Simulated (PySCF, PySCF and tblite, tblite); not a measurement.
# C4H11N: conformers and averaged spectra

Which conformers does C4H11N (`CNC(C)C`) populate, and what do their averaged NMR parameters look like?

Computed with tblite 0.8.0 (tight binding) and PySCF 2.14.0 (DFT, with response routines of our own); each step states its level. Atoms count from 0 throughout.

## 1. The starting structure

16 atoms, charge 0, multiplicity 1; geometry from: MMFF94s geometry.

Bonds of the start (Å): C0–H5 1.10, C0–H6 1.10, C0–H7 1.10, C0–N1 1.44, C2–C3 1.53, C2–C4 1.52, C2–H9 1.10, C3–H10 1.09, C3–H11 1.11, C3–H12 1.09, C4–H13 1.10, C4–H14 1.10, C4–H15 1.10, N1–C2 1.47, N1–H8 1.03.

## 2. GFN2-xTB relaxation, conformer 1

The job: settings as JSON, then the geometry in Å.

```
{"job": {"xc": "GFN2-xTB", "basis": "xTB", "kind": "relax"}, "charge": 0, "multiplicity": 1}
C     -1.963600     0.195900    -0.423800
N     -0.934100    -0.596800     0.192000
C      0.434000    -0.144400    -0.121300
C      0.777400     1.185400     0.557300
C      1.405400    -1.233200     0.315900
H     -1.858700     0.228400    -1.513400
H     -2.946000    -0.250900    -0.217900
H     -1.988900     1.225900    -0.030700
H     -1.056000    -0.610200     1.214000
H      0.519500    -0.019300    -1.205900
H      1.815200     1.452000     0.357400
H      0.658600     1.102100     1.654800
H      0.143200     2.001000     0.221100
H      1.190100    -2.181100    -0.196200
H      2.430300    -0.943600     0.050800
H      1.365900    -1.402300     1.402500
```

Command:

```
$ OMP_NUM_THREADS=1 python ens_run.py task.json out
```

This one command runs the whole study; its stages follow in the order run.

The log of the run:

```text
step      E/eV     max force
  0    -464.92471    0.717
  1    -464.95406    0.309
  2    -464.96258    0.232
  3    -464.96935    0.150
  4    -464.97206    0.118
  5    -464.97357    0.125
  6    -464.97486    0.109
  7    -464.97601    0.077
  8    -464.97671    0.061
  9    -464.97710    0.053
 10    -464.97739    0.054
 11    -464.97765    0.033
 12    -464.97765    0.033
 13    -464.97778    0.026
 14    -464.97795    0.025
 15    -464.97808    0.033
 16    -464.97828    0.037
 17    -464.97847    0.031
 18    -464.97868    0.030
 19    -464.97887    0.033
 20    -464.97904    0.033
 21    -464.97918    0.030
 22    -464.97930    0.026
 23    -464.97941    0.024
 24    -464.97952    0.023
 25    -464.97958    0.019
 26    -464.97962    0.015
 27    -464.97964    0.010
 28    -464.97967    0.011
 29    -464.97969    0.011
 30    -464.97972    0.013
 31    -464.97975    0.015
 32    -464.97978    0.014
 33    -464.97981    0.015
 34    -464.97985    0.016
 35    -464.97988    0.012
 36    -464.97991    0.011
 37    -464.97993    0.010
 38    -464.97995    0.010
 39    -464.97997    0.012
 40    -464.97999    0.011
 41    -464.98001    0.011
 42    -464.98003    0.013
 43    -464.98005    0.015
 44    -464.98008    0.012
 45    -464.98010    0.011
 46    -464.98011    0.012
 47    -464.98013    0.012
 48    -464.98014    0.010
 49    -464.98016    0.012
 50    -464.98018    0.011
 51    -464.98019    0.007
 52    -464.98019    0.004
 53    -464.98020    0.004
```

Relaxing gained 0.055 eV and moved the atoms by 0.04 Å on average (rms).

GFN2-xTB relaxation, conformer 2:

The job: settings as JSON, then the geometry in Å.

```
{"job": {"xc": "GFN2-xTB", "basis": "xTB", "kind": "relax"}, "charge": 0, "multiplicity": 1}
C      1.990100    -0.499600     0.084300
N      0.940200     0.530900     0.136700
C     -0.400100    -0.040700     0.236300
C     -1.381600     1.100400     0.576500
C     -0.843200    -0.696400    -1.071200
H      1.925100    -1.175300     0.940600
H      1.927200    -1.075100    -0.843200
H      2.970300    -0.009500     0.104700
H      1.122300     1.107500     0.966000
H     -0.458400    -0.779000     1.045600
H     -2.405700     0.707500     0.677100
H     -1.388000     1.871700    -0.181200
H     -1.120600     1.559100     1.551400
H     -0.231200    -1.576800    -1.311400
H     -1.887300    -1.019200    -1.015300
H     -0.766500     0.003500    -1.908300
```

The log of the run:

```text
step      E/eV     max force
  0    -464.87736    0.941
  1    -464.91037    0.314
  2    -464.91660    0.185
  3    -464.92242    0.166
  4    -464.92624    0.152
  5    -464.92893    0.148
  6    -464.93065    0.130
  7    -464.93205    0.092
  8    -464.93305    0.069
  9    -464.93378    0.062
 10    -464.93433    0.052
 11    -464.93480    0.053
 12    -464.93520    0.053
 13    -464.93552    0.048
 14    -464.93577    0.038
 15    -464.93577    0.038
 16    -464.93587    0.026
 17    -464.93601    0.021
 18    -464.93605    0.018
 19    -464.93613    0.018
 20    -464.93618    0.018
 21    -464.93623    0.021
 22    -464.93627    0.021
 23    -464.93632    0.019
 24    -464.93636    0.018
 25    -464.93641    0.015
 26    -464.93645    0.019
 27    -464.93650    0.018
 28    -464.93655    0.019
 29    -464.93661    0.018
 30    -464.93666    0.021
 31    -464.93670    0.021
 32    -464.93674    0.013
 33    -464.93676    0.010
 34    -464.93677    0.010
 35    -464.93679    0.011
 36    -464.93680    0.011
 37    -464.93682    0.011
 38    -464.93683    0.008
 39    -464.93685    0.011
 40    -464.93686    0.011
 41    -464.93687    0.009
 42    -464.93688    0.006
 43    -464.93688    0.005
 44    -464.93689    0.006
 45    -464.93689    0.006
 46    -464.93690    0.006
 47    -464.93690    0.004
```

The energy fell by 0.060 eV, and the atoms moved 0.04 Å (root mean square).

## 3. GFN2-xTB relaxation, conformer 3

The job: settings as JSON, then the geometry in Å.

```
{"job": {"xc": "GFN2-xTB", "basis": "xTB", "kind": "relax"}, "charge": 0, "multiplicity": 1}
C      1.817500    -0.163300     0.179500
N      0.862500    -0.096900    -0.938200
C     -0.540300    -0.038000    -0.542400
C     -1.007700    -1.238500     0.259300
C     -0.911700     1.271100     0.169700
H      1.741900     0.720900     0.821300
H      1.674300    -1.058600     0.781200
H      2.833400    -0.195200    -0.216000
H      1.097800     0.703000    -1.508300
H     -1.118400    -0.056500    -1.482200
H     -2.099800    -1.240900     0.378500
H     -0.577500    -1.257900     1.275000
H     -0.739000    -2.179800    -0.223200
H     -0.583700     2.139200    -0.426900
H     -1.999200     1.357400     0.293700
H     -0.457700     1.343000     1.167700
```

The log of the run:

```text
step      E/eV     max force
  0    -464.85646    1.132
  1    -464.88963    0.425
  2    -464.89744    0.290
  3    -464.90671    0.198
  4    -464.91202    0.149
  5    -464.91502    0.142
  6    -464.91650    0.126
  7    -464.91785    0.089
  8    -464.91882    0.085
  9    -464.91943    0.062
 10    -464.91984    0.060
 11    -464.92028    0.053
 12    -464.92076    0.065
 13    -464.92119    0.051
 14    -464.92150    0.044
 15    -464.92173    0.041
 16    -464.92191    0.033
 17    -464.92191    0.033
 18    -464.92199    0.029
 19    -464.92211    0.024
 20    -464.92217    0.028
 21    -464.92228    0.023
 22    -464.92236    0.022
 23    -464.92243    0.020
 24    -464.92250    0.022
 25    -464.92258    0.023
 26    -464.92265    0.020
 27    -464.92272    0.024
 28    -464.92279    0.023
 29    -464.92287    0.025
 30    -464.92297    0.029
 31    -464.92308    0.024
 32    -464.92319    0.029
 33    -464.92331    0.031
 34    -464.92342    0.028
 35    -464.92351    0.021
 36    -464.92357    0.018
 37    -464.92362    0.016
 38    -464.92366    0.017
 39    -464.92370    0.017
 40    -464.92375    0.018
 41    -464.92379    0.016
 42    -464.92383    0.014
 43    -464.92385    0.011
 44    -464.92387    0.012
 45    -464.92390    0.012
 46    -464.92392    0.014
 47    -464.92394    0.012
 48    -464.92396    0.009
 49    -464.92397    0.008
 50    -464.92398    0.007
 51    -464.92399    0.007
 52    -464.92399    0.008
 53    -464.92400    0.008
 54    -464.92401    0.007
 55    -464.92402    0.005
 56    -464.92402    0.004
 57    -464.92402    0.005
 58    -464.92403    0.007
 59    -464.92403    0.008
 60    -464.92405    0.008
 61    -464.92406    0.009
 62    -464.92408    0.010
 63    -464.92410    0.014
 64    -464.92413    0.014
 65    -464.92415    0.008
 66    -464.92416    0.007
 67    -464.92417    0.006
 68    -464.92418    0.008
 69    -464.92418    0.007
 70    -464.92419    0.004
 71    -464.92419    0.004
```

Relaxing gained 0.068 eV and moved the atoms by 0.06 Å on average (rms).

## 4. Shieldings, conformer 1: PBE0/pcSseg-1 in chloroform

The job: settings as JSON, then the geometry in Å.

```
{"job": {"xc": "PBE0", "basis": "pcSseg-1", "solvent": "chloroform", "kind": "nmr", "pop": true}, "charge": 0, "multiplicity": 1}
C     -1.978164     0.201008    -0.421788
N     -0.918114    -0.589008     0.164816
C      0.434169    -0.131488    -0.107944
C      0.799914     1.193996     0.574594
C      1.403817    -1.231215     0.321795
H     -1.825730     0.240215    -1.500731
H     -2.927874    -0.295514    -0.225204
H     -2.044397     1.232281    -0.044660
H     -1.055004    -0.663665     1.168670
H      0.505979    -0.000931    -1.195037
H      1.824378     1.468534     0.336940
H      0.709745     1.096794     1.655735
H      0.146350     1.997199     0.241846
H      1.122995    -2.171989    -0.142738
H      2.419500    -0.979871     0.028261
H      1.374838    -1.357402     1.402011
```

The log of the run:

```text
coarse grid: 12232 points
cycle   1  E = -213.4313382589  dE =  2.936e-01  |g| = 4.112e-01  |ddm| = 3.218e+00
cycle   2  E = -213.4278042623  dE =  3.534e-03  |g| = 4.415e-01  |ddm| = 7.628e-01
cycle   3  E = -213.4757118006  dE = -4.791e-02  |g| = 3.933e-02  |ddm| = 4.005e-01
cycle   4  E = -213.4759337449  dE = -2.219e-04  |g| = 2.042e-02  |ddm| = 4.100e-02
cycle   5  E = -213.4760183316  dE = -8.459e-05  |g| = 3.765e-03  |ddm| = 1.707e-02
cycle   6  E = -213.4760212150  dE = -2.883e-06  |g| = 7.069e-04  |ddm| = 3.517e-03
final grid: 114920 points
cycle   7  E = -213.5050508380  dE = -3.917e-05  |g| = 8.949e-03  |ddm| = 2.946e-02
cycle   8  E = -213.5050458619  dE =  4.976e-06  |g| = 1.006e-02  |ddm| = 1.654e-02
cycle   9  E = -213.5050714374  dE = -2.558e-05  |g| = 5.619e-04  |ddm| = 8.804e-03
cycle  10  E = -213.5050714958  dE = -5.834e-08  |g| = 2.071e-04  |ddm| = 5.398e-04
cycle  11  E = -213.5050715047  dE = -8.966e-09  |g| = 3.651e-05  |ddm| = 1.743e-04
cycle  12  E = -213.5050715050  dE = -2.350e-10  |g| = 1.705e-05  |ddm| = 4.516e-05
converged SCF energy = -213.5050715050

GIAO shielding tensors (ppm)
atom      isotropic    diamagn.    paramagn.     s11        s22        s33       span
  0 C      150.305     244.984     -94.679    131.156    134.204    185.555     54.399
  1 N      209.552     321.541    -111.988    168.848    200.410    259.399     90.551
  2 C      132.486     244.160    -111.674    118.166    120.824    158.469     40.303
  3 C      166.312     249.652     -83.340    141.111    168.974    188.851     47.741
  4 C      159.493     247.312     -87.819    136.727    153.602    188.152     51.425
  5 H       29.495      29.935      -0.440     25.475     27.214     35.796     10.321
  6 H       28.843      28.545       0.298     24.196     26.606     35.726     11.529
  7 H       28.795      30.035      -1.241     23.719     27.561     35.104     11.385
  8 H       32.117      34.944      -2.827     24.037     32.532     39.782     15.745
  9 H       29.221      32.670      -3.449     26.672     27.774     33.218      6.546
 10 H       30.746      30.809      -0.063     26.551     28.373     37.315     10.764
 11 H       31.493      31.597      -0.104     28.679     29.076     36.722      8.043
 12 H       29.772      31.404      -1.632     24.885     29.040     35.392     10.507
 13 H       30.422      30.087       0.335     26.464     28.111     36.691     10.226
 14 H       30.557      29.923       0.634     26.325     28.223     37.122     10.796
 15 H       30.877      30.801       0.076     27.997     29.116     35.517      7.520
```

Run time: 17 s. Hardware: 1 thread of Arm Neoverse V1, shared host; peak memory 0.77 GiB.

In short: HOMO -6.19 eV, LUMO 1.62 eV; dipole 1.18 D.

## 5. Single-point energy, conformer 1: r2SCAN/def2-TZVP in chloroform

The job, as its differences from that of step 4:

```diff
@@ -1,2 +1,2 @@
-{"job": {"xc": "PBE0", "basis": "pcSseg-1", "solvent": "chloroform", "kind": "nmr", "pop": true}, "charge": 0, "multiplicity": 1}
+{"job": {"xc": "r2SCAN", "basis": "def2-TZVP", "solvent": "chloroform", "kind": "sp"}, "charge": 0, "multiplicity": 1}
 C     -1.978164     0.201008    -0.421788
```

The log of the run:

```text
coarse grid: 53032 points
cycle   1  E = -213.6584786982  dE =  1.258e-01  |g| = 5.360e-01  |ddm| = 2.611e+00
cycle   2  E = -213.6030653140  dE =  5.541e-02  |g| = 7.181e-01  |ddm| = 1.270e+00
cycle   3  E = -213.7339674461  dE = -1.309e-01  |g| = 7.657e-02  |ddm| = 8.591e-01
cycle   4  E = -213.7349798767  dE = -1.012e-03  |g| = 3.669e-02  |ddm| = 9.403e-02
cycle   5  E = -213.7352554220  dE = -2.755e-04  |g| = 6.207e-03  |ddm| = 3.062e-02
cycle   6  E = -213.7352632677  dE = -7.846e-06  |g| = 2.157e-03  |ddm| = 5.772e-03
final grid: 114920 points
cycle   7  E = -213.7371616322  dE =  1.116e-08  |g| = 3.475e-03  |ddm| = 7.674e-03
cycle   8  E = -213.7371577942  dE =  3.838e-06  |g| = 5.488e-03  |ddm| = 6.258e-03
cycle   9  E = -213.7371641799  dE = -6.386e-06  |g| = 2.960e-04  |ddm| = 3.987e-03
cycle  10  E = -213.7371641987  dE = -1.884e-08  |g| = 5.321e-05  |ddm| = 2.761e-04
cycle  11  E = -213.7371641993  dE = -5.848e-10  |g| = 1.635e-05  |ddm| = 5.168e-05
converged SCF energy = -213.7371641993
```

Wall time 22 s (1 thread of Arm Neoverse V1, shared host); peak memory 0.94 GiB.

This run: HOMO -5.07 eV, LUMO 1.26 eV; dipole 1.09 D.

## 6. Shieldings, conformer 2: PBE0/pcSseg-1 in chloroform

The job: settings as JSON, then the geometry in Å.

```
{"job": {"xc": "PBE0", "basis": "pcSseg-1", "solvent": "chloroform", "kind": "nmr", "pop": false}, "charge": 0, "multiplicity": 1}
C      1.979650    -0.489192     0.095622
N      0.925184     0.502374     0.109484
C     -0.418954    -0.045378     0.240596
C     -1.375933     1.088169     0.599928
C     -0.846457    -0.696344    -1.074693
H      1.927284    -1.193123     0.942253
H      1.925514    -1.062459    -0.829033
H      2.941625     0.019367     0.124289
H      1.089836     1.150302     0.874245
H     -0.459694    -0.812536     1.040991
H     -2.395051     0.716669     0.669089
H     -1.332551     1.859143    -0.165185
H     -1.106520     1.532918     1.556389
H     -0.246442    -1.576063    -1.289719
H     -1.888706    -0.999966    -1.018472
H     -0.726382     0.015063    -1.887194
```

The log of the run:

```text
coarse grid: 12232 points
cycle   1  E = -213.4322858788  dE =  2.950e-01  |g| = 4.099e-01  |ddm| = 3.225e+00
cycle   2  E = -213.4262526031  dE =  6.033e-03  |g| = 4.517e-01  |ddm| = 7.715e-01
cycle   3  E = -213.4763330115  dE = -5.008e-02  |g| = 4.059e-02  |ddm| = 4.159e-01
cycle   4  E = -213.4765600469  dE = -2.270e-04  |g| = 2.214e-02  |ddm| = 4.280e-02
cycle   5  E = -213.4766610245  dE = -1.010e-04  |g| = 2.947e-03  |ddm| = 1.875e-02
cycle   6  E = -213.4766627309  dE = -1.706e-06  |g| = 7.501e-04  |ddm| = 2.748e-03
final grid: 114920 points
cycle   7  E = -213.5056164975  dE = -4.363e-05  |g| = 9.158e-03  |ddm| = 3.023e-02
cycle   8  E = -213.5056110092  dE =  5.488e-06  |g| = 1.034e-02  |ddm| = 1.681e-02
cycle   9  E = -213.5056382573  dE = -2.725e-05  |g| = 5.451e-04  |ddm| = 8.881e-03
cycle  10  E = -213.5056383120  dE = -5.477e-08  |g| = 2.192e-04  |ddm| = 5.780e-04
cycle  11  E = -213.5056383219  dE = -9.892e-09  |g| = 3.976e-05  |ddm| = 1.723e-04
cycle  12  E = -213.5056383222  dE = -2.727e-10  |g| = 1.684e-05  |ddm| = 4.664e-05
converged SCF energy = -213.5056383222

GIAO shielding tensors (ppm)
atom      isotropic    diamagn.    paramagn.     s11        s22        s33       span
  0 C      149.576     245.135     -95.559    119.049    144.219    185.461     66.412
  1 N      206.920     320.964    -114.044    169.976    197.573    253.212     83.236
  2 C      132.038     244.512    -112.474    110.392    126.879    158.843     48.451
  3 C      160.530     248.038     -87.508    138.662    154.069    188.858     50.196
  4 C      163.989     248.685     -84.697    141.926    161.571    188.469     46.543
  5 H       29.356      29.633      -0.277     25.059     26.860     36.150     11.092
  6 H       29.004      30.216      -1.212     24.323     27.896     34.794     10.472
  7 H       28.902      28.609       0.293     24.422     26.582     35.704     11.282
  8 H       31.147      34.640      -3.493     21.596     31.838     40.008     18.413
  9 H       29.091      32.507      -3.416     26.642     27.182     33.450      6.808
 10 H       30.600      30.066       0.534     26.248     28.400     37.152     10.904
 11 H       30.675      30.658       0.017     27.747     28.684     35.594      7.847
 12 H       30.639      30.651      -0.012     26.435     28.333     37.149     10.714
 13 H       30.056      31.255      -1.199     25.161     29.136     35.871     10.711
 14 H       30.782      30.701       0.081     26.571     28.627     37.147     10.576
 15 H       31.156      31.022       0.134     28.345     28.607     36.517      8.172
```

Run time: 15 s. Hardware: 1 thread of Arm Neoverse V1, shared host; peak memory 0.8 GiB.

In short: HOMO -6.36 eV, LUMO 1.60 eV; dipole 1.25 D.

## 7. Single-point energy, conformer 2: r2SCAN/def2-TZVP in chloroform

The job, as its differences from that of step 6:

```diff
@@ -1,2 +1,2 @@
-{"job": {"xc": "PBE0", "basis": "pcSseg-1", "solvent": "chloroform", "kind": "nmr", "pop": false}, "charge": 0, "multiplicity": 1}
+{"job": {"xc": "r2SCAN", "basis": "def2-TZVP", "solvent": "chloroform", "kind": "sp"}, "charge": 0, "multiplicity": 1}
 C      1.979650    -0.489192     0.095622
```

The log of the run:

```text
coarse grid: 53032 points
cycle   1  E = -213.6601415478  dE =  1.267e-01  |g| = 5.344e-01  |ddm| = 2.623e+00
cycle   2  E = -213.5979285956  dE =  6.221e-02  |g| = 7.354e-01  |ddm| = 1.212e+00
cycle   3  E = -213.7349808449  dE = -1.371e-01  |g| = 8.187e-02  |ddm| = 8.003e-01
cycle   4  E = -213.7361444861  dE = -1.164e-03  |g| = 3.812e-02  |ddm| = 9.325e-02
cycle   5  E = -213.7364434041  dE = -2.989e-04  |g| = 5.363e-03  |ddm| = 3.234e-02
cycle   6  E = -213.7364488117  dE = -5.408e-06  |g| = 2.341e-03  |ddm| = 5.482e-03
final grid: 114920 points
cycle   7  E = -213.7383261685  dE =  1.956e-07  |g| = 3.767e-03  |ddm| = 8.453e-03
cycle   8  E = -213.7383217523  dE =  4.416e-06  |g| = 5.894e-03  |ddm| = 6.804e-03
cycle   9  E = -213.7383292009  dE = -7.449e-06  |g| = 3.193e-04  |ddm| = 4.324e-03
cycle  10  E = -213.7383292228  dE = -2.182e-08  |g| = 4.722e-05  |ddm| = 2.823e-04
cycle  11  E = -213.7383292232  dE = -4.206e-10  |g| = 1.782e-05  |ddm| = 4.568e-05
converged SCF energy = -213.7383292232
```

Wall time 22 s (1 thread of Arm Neoverse V1, shared host); peak memory 0.94 GiB.

This run: HOMO -5.27 eV, LUMO 1.21 eV; dipole 1.18 D.

(Continued in part 2 of 4.)
